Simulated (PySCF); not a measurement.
Isomers of C4H6FN.

All values: PBE0/pcSseg-1 (PySCF) at GFN2-xTB geometries, gas phase, one conformer each.

Question: Rank by the lowest IAO charge on any atom, highest value first.
A. `[CH3:1][CH2:2][C@H:3]([F:4])[C:5]#[N:6]` with C1–C2–C3–F4 -66°
B. `[H]/[N:6]=[C:4](/[C:2](=[CH2:1])[F:3])[CH3:5]` with C1–C2–C4–C5 180°
C. `[CH3:1][C@@H:2]([F:3])[C@H:4]1[CH:5]=[N:6]1` with C1–C2–C4–C5 -29°
D. `[NH2:1][CH2:2][C:3]#[C:4][CH2:5][F:6]` with H–N1–C2–C3 -59° and 59°
E. `C1[C@@H](C=NC1)F`

Answer: E (-0.325 e), A (-0.423 e), C (-0.441 e), B (-0.459 e), D (-0.559 e).

Question: Rank by the lowest Hirshfeld charge on any atom, lowest value first.
A. `[CH3:1][C@@H:2]([F:3])[C@H:4]1[CH:5]=[N:6]1` with C1–C2–C4–C5 -29°
B. `F[C@@H]1C=NCC1`
C. `[H]/[N:1]=[CH:2]\[CH2:3]/[CH:4]=[CH:5]\[F:6]` with N1–C2–C3–C4 124°, C2–C3–C4–C5 104°
D. `[CH3:1][CH2:2][C@H:3]([F:4])[C:5]#[N:6]` with C1–C2–C3–F4 -66°
E. `[H]/[N:6]=[C:4](/[C:2](=[CH2:1])[F:3])[CH3:5]` with C1–C2–C4–C5 180°

Answer: C (-0.238 e), E (-0.224 e), D (-0.202 e), B (-0.153 e), A (-0.143 e).

Question: Rank by HOMO–LUMO gap, lowest first.
A. `[CH3:1][C@@H:2]([F:3])[CH2:4][C:5]#[N:6]` with C1–C2–C4–C5 65°
B. `[H]/[N:6]=[C:4](/[C:2](=[CH2:1])[F:3])[CH3:5]` with C1–C2–C4–C5 180°
C. `[CH3:1]/[N:2]=[CH:3]\[CH:4]=[CH:5]/[F:6]` with N2–C3–C4–C5 180°
D. `[H]/[N:1]=[CH:2]\[CH2:3]/[CH:4]=[CH:5]\[F:6]` with N1–C2–C3–C4 124°, C2–C3–C4–C5 104°
E. `[CH3:1][CH2:2][C@H:3]([F:4])[C:5]#[N:6]` with C1–C2–C3–F4 -66°
F. `[CH3:1][C@@H:2]([F:3])[C@H:4]1[CH:5]=[N:6]1` with C1–C2–C4–C5 -29°

Answer: C (5.61 eV), B (6.06 eV), D (6.85 eV), F (7.12 eV), E (9.57 eV), A (10.05 eV).

All values together:

| SMILES | μ (D) | HOMO (eV) | LUMO (eV) | lowest IAO charge (e) | highest IAO charge (e) | lowest Hirshfeld charge (e) | highest Hirshfeld charge (e) |
| --- | --- | --- | --- | --- | --- | --- | --- |
| [H]/N=C(\C)C(=C)F | 1.48 | -7.35 | -1.29 | -0.459 (C) | +0.263 (C) | -0.224 (N) | +0.111 (H) |
| C/N=C\C=C/F | 3.00 | -6.95 | -1.35 | -0.320 (C) | +0.172 (C) | -0.157 (N) | +0.067 (C/H) |
| N=C1CC(F)C1 | 1.74 | -7.35 | -0.30 | -0.441 (N) | +0.250 (H) | -0.247 (N) | +0.112 (H) |
| CC[C@H](F)C#N | 3.74 | -9.63 | -0.07 | -0.423 (C) | +0.170 (H) | -0.202 (N) | +0.093 (C) |
| [H]/N=C\C/C=C\F | 2.42 | -7.21 | -0.36 | -0.428 (N) | +0.238 (H) | -0.238 (N) | +0.107 (H) |
| C[C@@H](F)[C@H]1C=N1 | 1.05 | -7.98 | -0.86 | -0.441 (C) | +0.186 (H) | -0.143 (N) | +0.097 (H) |
| NCC#CCF | 1.36 | -7.19 | 0.27 | -0.559 (N) | +0.250 (H) | -0.232 (N) | +0.113 (H) |
| F[C@@H]1C=NCC1 | 1.87 | -7.61 | -0.41 | -0.325 (F) | +0.162 (H) | -0.153 (N) | +0.060 (C/H) |
| C[C@@H](F)CC#N | 2.10 | -9.51 | 0.55 | -0.443 (C) | +0.203 (C) | -0.224 (N) | +0.090 (C) |

Conformers: `[H]/[N:6]=[C:4](/[C:2](=[CH2:1])[F:3])[CH3:5]` with C1–C2–C4–C5 180°; `[CH3:1]/[N:2]=[CH:3]\[CH:4]=[CH:5]/[F:6]` with N2–C3–C4–C5 180°; `[NH:1]=[C:2]1[CH2:3][CH:4]([F:5])[CH2:6]1` with N1–C2–C3–C4 -169°, C2–C3–C4–F5 -125°, C3–C4–C6–C2 8°, N1–C2–C6–C4 169°; `[CH3:1][CH2:2][C@H:3]([F:4])[C:5]#[N:6]` with C1–C2–C3–F4 -66°; `[H]/[N:1]=[CH:2]\[CH2:3]/[CH:4]=[CH:5]\[F:6]` with N1–C2–C3–C4 124°, C2–C3–C4–C5 104°; `[CH3:1][C@@H:2]([F:3])[C@H:4]1[CH:5]=[N:6]1` with C1–C2–C4–C5 -29°; `[NH2:1][CH2:2][C:3]#[C:4][CH2:5][F:6]` with H–N1–C2–C3 -59° and 59°; `[CH3:1][C@@H:2]([F:3])[CH2:4][C:5]#[N:6]` with C1–C2–C4–C5 65°.

Time and hardware: 9 timed runs behind this (PBE0/pcSseg-1 NMR shielding; inputs of 12 atoms) needed 8.7 to 36 s of wall time each (median 14 s), on one thread of various Arm Neoverse and Intel Xeon processors (where recorded). Some hosts were shared with other jobs.
